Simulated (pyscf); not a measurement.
## Four-centre exchange: H₄O₂Si₂ (SMILES O1[SiH2]O[SiH2]1) + F–C:–F (SMILES F[C]F) [singlet] -> H₃FO₂Si₂ (SMILES F[SiH]1O[SiH2]O1) + :HC–F (SMILES [CH]F) [singlet]

Gas phase, singlet surface, charge 0. Bonds broken: Si1–H5, F9–C10. Bonds formed: Si1–F9, H5–C10. PySCF, gas phase, ωB97X-D3(BJ)/def2-SVP geometries.

Transition state (Å):

```xyz
11

Si    -1.1501     0.8733     0.6456
O      0.4584     0.5648     0.2830
Si     0.0339    -0.8042    -0.6463
O     -1.5882    -0.4879    -0.2906
H     -1.6959     0.3003     2.0629
H     -1.9231     2.0510     0.2343
H      0.5484    -2.0717    -0.0794
H      0.3775    -0.6569    -2.0791
F     -0.5353     2.0199     2.1853
C     -1.4259     1.1683     3.0483
F     -2.5196     1.9032     3.0742
```

One imaginary mode, 234i cm⁻¹; descent along it reached the two sides named, in the forms told below.

```
bond    change  reactant side (Å)  saddle  product side
------  ------  -----------------  ------  ------------
Si1–H5  breaks              1.482   1.623           3.2
F9–C10  breaks              1.300   1.504           3.3
Si1–F9   forms                3.1   2.016         1.612
H5–C10   forms                3.6   1.341         1.126
```

Electronic energies relative to the separated reactants (kcal/mol):

```
level                   barrier  reaction energy  reverse barrier
----------------------  -------  ---------------  ---------------
ωB97X-D3(BJ)/def2-TZVP     21.5            -17.6             39.1
PBE/def2-TZVP              13.3            -14.4             27.8
r²SCAN/def2-TZVP           13.7            -16.7             30.3
B3LYP-D3(BJ)/def2-TZVP     19.7            -18.5             38.2
PBE0-D3(BJ)/def2-TZVP      16.6            -16.2             32.8
M06-2X/def2-TZVP           20.8            -20.0             40.8
ωB97M-D3(BJ)/def2-TZVP     21.8            -18.1             39.9
HF/def2-TZVP               43.4            -21.7             65.1
```

With ωB97M-D3(BJ)/def2-TZVP energies and thermal terms (ideal gas, 1 atm, RRHO with modes under 100 cm⁻¹ raised to 100, one conformer, R ln 2 for chiral ones without a mode under 150 cm⁻¹), in kcal/mol:

```csv
T (K),ΔH‡,ΔG‡,ΔH,ΔG
298,22.5,34.0,-17.5,-18.5
600,22.9,45.5,-17.3,-19.6
900,23.4,56.8,-17.3,-20.7
1200,24.0,67.8,-17.4,-21.8
```

On the reactant side the descent ends in a loose complex of the two species (not fully relaxed), 1.2 kcal/mol under the separated species and 22.7 kcal/mol under the saddle at ωB97X-D3(BJ)/def2-TZVP. On the product side the descent ends in a loose complex of the two species (not fully relaxed), 2.8 kcal/mol under the separated species and 41.9 kcal/mol under the saddle at ωB97X-D3(BJ)/def2-TZVP. Both H₄O₂Si₂ and H₃FO₂Si₂ are four-membered Si–O–Si–O rings, closed by Si–O bonds; the two Si atoms sit close across the ring without a bond drawn between them. One saddle was located; it need not be the lowest between these sides. The restricted singlet of :HC–F is unstable towards spin polarisation, as is usual where a triplet lies low; its energy is less safe.
